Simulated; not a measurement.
## Molecular dynamics, step by step

C₂H₄O₂ (SMILES CO.[C-]#[O+]), singlet, PBE0-D4/def2-SVP. Settings (timestep in fs, temperature in K; T counts 18 degrees of freedom):

```yaml
hamiltonian: {xc: pbe0, dispersion: d4}
md: {n_steps: 30, timestep: 0.5, temperature: 700, ensemble: nve, seed: 475, initial_velocities: maxwell_boltzmann}
```

Start (the SMILES describes the start alone):

```tsv
atom	x (Å)	y (Å)	z (Å)
C1	-0.6949	0.0193	-1.1321
O2	0.1552	0.9966	-0.5846
H3	-1.1784	0.4605	-2.0047
H4	-1.4809	-0.2933	-0.4322
H5	-0.1492	-0.8741	-1.4629
H6	0.5773	0.6257	0.1956
C7	1.2406	-0.2850	2.2003
O8	1.5303	-0.6497	3.2205
```

```json
{"step": "0", "time (fs)": "0.00", "potential energy less the start (meV)": "0.0", "kinetic energy (meV)": "542.9", "T (K)": "700"}
{"step": "2", "time (fs)": "1.00", "potential energy less the start (meV)": "57.3", "kinetic energy (meV)": "487.1", "T (K)": "628"}
{"step": "4", "time (fs)": "2.00", "potential energy less the start (meV)": "167.2", "kinetic energy (meV)": "379.4", "T (K)": "489"}
{"step": "6", "time (fs)": "3.00", "potential energy less the start (meV)": "209.3", "kinetic energy (meV)": "337.4", "T (K)": "435"}
{"step": "8", "time (fs)": "4.00", "potential energy less the start (meV)": "172.8", "kinetic energy (meV)": "372.4", "T (K)": "480"}
{"step": "10", "time (fs)": "5.00", "potential energy less the start (meV)": "140.8", "kinetic energy (meV)": "403.4", "T (K)": "520"}
{"step": "12", "time (fs)": "6.00", "potential energy less the start (meV)": "169.6", "kinetic energy (meV)": "375.4", "T (K)": "484"}
{"step": "14", "time (fs)": "7.00", "potential energy less the start (meV)": "212.9", "kinetic energy (meV)": "333.1", "T (K)": "429"}
{"step": "16", "time (fs)": "8.00", "potential energy less the start (meV)": "211.2", "kinetic energy (meV)": "334.6", "T (K)": "431"}
{"step": "18", "time (fs)": "9.00", "potential energy less the start (meV)": "169.2", "kinetic energy (meV)": "376.2", "T (K)": "485"}
{"step": "20", "time (fs)": "10.00", "potential energy less the start (meV)": "121.6", "kinetic energy (meV)": "423.0", "T (K)": "545"}
{"step": "22", "time (fs)": "11.00", "potential energy less the start (meV)": "112.3", "kinetic energy (meV)": "432.5", "T (K)": "558"}
{"step": "24", "time (fs)": "12.00", "potential energy less the start (meV)": "137.9", "kinetic energy (meV)": "407.6", "T (K)": "526"}
{"step": "26", "time (fs)": "13.00", "potential energy less the start (meV)": "155.9", "kinetic energy (meV)": "389.8", "T (K)": "503"}
{"step": "28", "time (fs)": "14.00", "potential energy less the start (meV)": "153.7", "kinetic energy (meV)": "391.7", "T (K)": "505"}
{"step": "30", "time (fs)": "15.00", "potential energy less the start (meV)": "139.9", "kinetic energy (meV)": "405.8", "T (K)": "523"}
```

Step 10, positions (Å) and forces (eV/Å):

```json
{"atom": "C1", "x": "-0.698", "y": "0.028", "z": "-1.102", "Fx": "0.468", "Fy": "-0.937", "Fz": "-0.711"}
{"atom": "O2", "x": "0.153", "y": "1.005", "z": "-0.588", "Fx": "-0.640", "Fy": "0.668", "Fz": "-0.629"}
{"atom": "H3", "x": "-1.202", "y": "0.347", "z": "-2.079", "Fx": "0.390", "Fy": "0.075", "Fz": "1.430"}
{"atom": "H4", "x": "-1.425", "y": "-0.380", "z": "-0.357", "Fx": "-0.126", "Fy": "0.456", "Fz": "-0.399"}
{"atom": "H5", "x": "-0.094", "y": "-0.861", "z": "-1.410", "Fx": "-0.237", "Fy": "0.003", "Fz": "-0.032"}
{"atom": "H6", "x": "0.551", "y": "0.676", "z": "0.215", "Fx": "0.177", "Fy": "-0.278", "Fz": "0.354"}
{"atom": "C7", "x": "1.299", "y": "-0.296", "z": "2.154", "Fx": "0.409", "Fy": "-0.851", "Fz": "2.682"}
{"atom": "O8", "x": "1.487", "y": "-0.647", "z": "3.232", "Fx": "-0.441", "Fy": "0.863", "Fz": "-2.694"}
```

Step 14, positions (Å) and forces (eV/Å):

```json
{"atom": "C1", "x": "-0.696", "y": "0.031", "z": "-1.097", "Fx": "1.043", "Fy": "-2.550", "Fz": "1.889"}
{"atom": "O2", "x": "0.152", "y": "1.009", "z": "-0.589", "Fx": "-1.456", "Fy": "1.327", "Fz": "-2.213"}
{"atom": "H3", "x": "-1.182", "y": "0.296", "z": "-2.012", "Fx": "-0.679", "Fy": "0.901", "Fz": "-0.643"}
{"atom": "H4", "x": "-1.442", "y": "-0.405", "z": "-0.321", "Fx": "0.639", "Fy": "0.869", "Fz": "-1.098"}
{"atom": "H5", "x": "-0.077", "y": "-0.871", "z": "-1.397", "Fx": "-0.474", "Fy": "0.314", "Fz": "0.136"}
{"atom": "H6", "x": "0.526", "y": "0.700", "z": "0.197", "Fx": "0.968", "Fy": "-0.877", "Fz": "1.945"}
{"atom": "C7", "x": "1.324", "y": "-0.305", "z": "2.148", "Fx": "0.144", "Fy": "-0.488", "Fz": "1.658"}
{"atom": "O8", "x": "1.469", "y": "-0.643", "z": "3.227", "Fx": "-0.185", "Fy": "0.505", "Fz": "-1.675"}
```

Step 16, positions (Å) and forces (eV/Å):

```csv
atom,x,y,z,Fx,Fy,Fz
C1,-0.694,0.029,-1.092,1.408,-2.856,2.794
O2,0.150,1.012,-0.591,-0.949,0.963,-1.187
H3,-1.179,0.281,-1.982,-1.169,1.201,-1.617
H4,-1.443,-0.405,-0.317,0.691,0.860,-1.069
H5,-0.074,-0.872,-1.389,-0.450,0.283,0.133
H6,0.526,0.700,0.214,0.514,-0.471,0.962
C7,1.337,-0.309,2.147,-0.008,-0.181,0.711
O8,1.459,-0.641,3.223,-0.037,0.200,-0.727
```

Last step (30):

```csv
atom,x (Å),y (Å),z (Å)
C1,-0.6598,-0.0143,-1.0404
O2,0.1337,1.0404,-0.5992
H3,-1.2750,0.3666,-1.9511
H4,-1.4439,-0.3067,-0.3346
H5,-0.0908,-0.9066,-1.3448
H6,0.5016,0.7478,0.1985
C7,1.4238,-0.3373,2.1221
O8,1.3927,-0.6279,3.2079
```

The run took about 17 s on 4 CPU threads of an Arm Neoverse V1 (shared host).
